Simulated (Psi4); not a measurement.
# UMP2/heavy-aug-cc-pVDZ (density fitting, density fitting for correlation, sweep point 3) run of LiO (lithium oxide)

What is the energy change on altering one bond length of LiO (lithium oxide) at UMP2/heavy-aug-cc-pVDZ (density fitting, density fitting for correlation, sweep point 3)? 

The results are computed with Psi4 1.11.

### 1 Starting point

The species is LiO (2 atoms), meant as a doublet with charge 0. SMILES: `[Li][O]`. The shape comes from GFN2-xTB, which is rough for such elements, and wasn't checked as a minimum.

Bond lengths: Li1–O2 1.566 Å.

### 2 A single-point energy at UMP2/heavy-aug-cc-pVDZ (density fitting, density fitting for correlation, sweep point 3)

calc.inp

```
memory 1600 mb

molecule {
  0 2
  Li     0.000000     0.000000     0.000000
  O      0.000000     0.000000     1.565800
  units angstrom
  symmetry c1
}

set {
  basis heavy-aug-cc-pVDZ
  reference uhf
  puream true
  scf_type df
  num_frozen_docc 1
  maxiter 100
}

E = energy("mp2")
```

Run with:

```bash
$ psi4 -n 1 calc.inp calc.out
```

calc.out, shortened:

```text
[...]
  Running in c1 symmetry.
[...]
  Nuclear repulsion =    8.111031457453059
[...]
  Multiplicity = 2
[...]
  Nalpha       = 6
  Nbeta        = 5
[...]
    Number of basis functions: 46
[...]
   @DF-UHF iter   1:   -82.22165142879999   -9.38316e-01   8.29105e-03 ADIIS/DIIS
[...]
   @DF-UHF iter  12:   -82.28961213255552   -2.97007e-12   3.47012e-09 DIIS
[...]
   @S^2 Observed:                7.582742643E-01
[...]
    Orbital Energies [Eh]
    ---------------------
    Alpha Occupied:
       1A    -20.485418     2A     -2.432197     3A     -1.190348
       4A     -0.504530     5A     -0.438121     6A     -0.413249
    Alpha Virtual:
       7A     -0.009336     8A      0.012386     9A      0.012978
      10A      0.018036    11A      0.033311    12A      0.054098
      13A      0.057215    14A      0.084518    15A      0.172355
      16A      0.173575    17A      0.175589    18A      0.191609
      19A      0.191759    20A      0.203255    21A      0.242918
      22A      0.257000    23A      0.317468    24A      0.330226
      25A      0.336800    26A      0.413204    27A      0.534394
[...]
  @DF-UHF Final Energy:   -82.28961213255552
   => Energetics <=
    Nuclear Repulsion Energy =              8.1110314574530591
    One-Electron Energy =                -130.6790809247054312
    Two-Electron Energy =                  40.2784373346968465
    Total Energy =                        -82.2896121325555185
  UHF NO Occupations:
  HONO-2 :    4  A 1.9983314
  HONO-1 :    5  A 1.9980924
[...]
 Multipole Moments:
 ------------------------------------------------------------------------------------
     Multipole            Electronic (a.u.)      Nuclear  (a.u.)        Total (a.u.)
 ------------------------------------------------------------------------------------
 L = 1.  Multiply by 2.5417464519 to convert [e a0] to [Debye]
 Dipole X            :         -0.0000000            0.0000000           -0.0000000
 Dipole Y            :          0.0000000            0.0000000            0.0000000
 Dipole Z            :         -3.5450320            1.0471304           -2.4979016
 Magnitude           :                                                    2.4979016
[...]
```

Wall time 2.4 s (1 thread of Intel Xeon Platinum 8259CL at 2.50GHz (Skylake/Cascade Lake), shared host); peak memory 0.21 GiB.

### 3 The distorted shape at the same level

calc.in

```
memory 1600 MB

molecule m {
  0 2
  Li     0.000000     0.000000    -0.313200
  O      0.000000     0.000000     1.565800
  symmetry c1
}

set globals {
  basis           heavy-aug-cc-pVDZ
  reference       uhf
  puream          true
  scf_type        df
  num_frozen_docc 1
  maxiter         100
}

energy_value, wavefunction = energy("mp2", return_wfn=True)
```

Run with:

```bash
$ psi4 -i calc.in -o calc.out -n 1
```

calc.out, shortened:

```text
[...]
  Running in c1 symmetry.
[...]
  Nuclear repulsion =    6.759048992059605
[...]
  Multiplicity = 2
[...]
  Nalpha       = 6
  Nbeta        = 5
[...]
    Number of basis functions: 46
[...]
   @DF-UHF iter   1:   -82.22261805659684   -9.70023e-01   7.88120e-03 ADIIS/DIIS
[...]
   @DF-UHF iter  12:   -82.28877379823186   -5.45697e-12   6.40931e-09 DIIS
[...]
   @S^2 Observed:                7.613113525E-01
[...]
    Orbital Energies [Eh]
    ---------------------
    Alpha Occupied:
       1A    -20.480360     2A     -2.471532     3A     -1.165851
       4A     -0.483976     5A     -0.410586     6A     -0.392058
    Alpha Virtual:
       7A     -0.016062     8A      0.011697     9A      0.012334
      10A      0.016494    11A      0.031641    12A      0.048560
      13A      0.051187    14A      0.082415    15A      0.166525
      16A      0.169695    17A      0.172379    18A      0.186058
      19A      0.186172    20A      0.197062    21A      0.228266
      22A      0.238952    23A      0.313270    24A      0.318658
      25A      0.322669    26A      0.379694    27A      0.524410
[...]
  @DF-UHF Final Energy:   -82.28877379823186
   => Energetics <=
    Nuclear Repulsion Energy =              6.7590489920596051
    One-Electron Energy =                -128.0889845366401403
    Two-Electron Energy =                  39.0411617463486849
    Total Energy =                        -82.2887737982318583
  UHF NO Occupations:
  HONO-2 :    4  A 1.9980947
  HONO-1 :    5  A 1.9975761
[...]
 Multipole Moments:
 ------------------------------------------------------------------------------------
     Multipole            Electronic (a.u.)      Nuclear  (a.u.)        Total (a.u.)
 ------------------------------------------------------------------------------------
 L = 1.  Multiply by 2.5417464519 to convert [e a0] to [Debye]
 Dipole X            :          0.0000000            0.0000000            0.0000000
 Dipole Y            :          0.0000000            0.0000000            0.0000000
 Dipole Z            :         -4.2553037            1.2565832           -2.9987204
 Magnitude           :                                                    2.9987204
[...]
```

It took 2.5 s on 1 thread of Intel Xeon Platinum 8259CL at 2.50GHz (Skylake/Cascade Lake), shared host; peak memory 0.21 GiB.

### 4 Outcome

Level: UMP2/heavy-aug-cc-pVDZ (density fitting, density fitting for correlation, sweep point 3), 1 core orbital frozen.

| quantity | value |
| --- | --- |
| first shape: total energy | -82.46302 Eh |
| first shape: HOMO energy (Hartree–Fock orbitals) (highest over α and β) | -9.78 eV |
| first shape: LUMO energy (Hartree–Fock orbitals) (lowest over α and β) | -0.25 eV |
| first shape: correlation energy (1 core orbital frozen) | -173.4 mEh |
| first shape: ⟨S²⟩ of the reference determinant | 0.758 |
| distorted shape: total energy | -82.46221 Eh |
| distorted shape: HOMO energy (Hartree–Fock orbitals) (highest over α and β) | -9.10 eV |
| distorted shape: LUMO energy (Hartree–Fock orbitals) (lowest over α and β) | -0.44 eV |
| distorted shape: correlation energy (1 core orbital frozen) | -173.4 mEh |
| distorted shape: ⟨S²⟩ of the reference determinant | 0.761 |
| energy change with the Li1–O2 bond stretched from 1.566 to 1.879 Å | 0.022 eV |

In words: With the Li1–O2 bond stretched from 1.566 to 1.879 Å the energy rises by 0.02 eV (2.1 kJ/mol). The first shape isn't relaxed at this level, so the change isn't measured from a minimum.
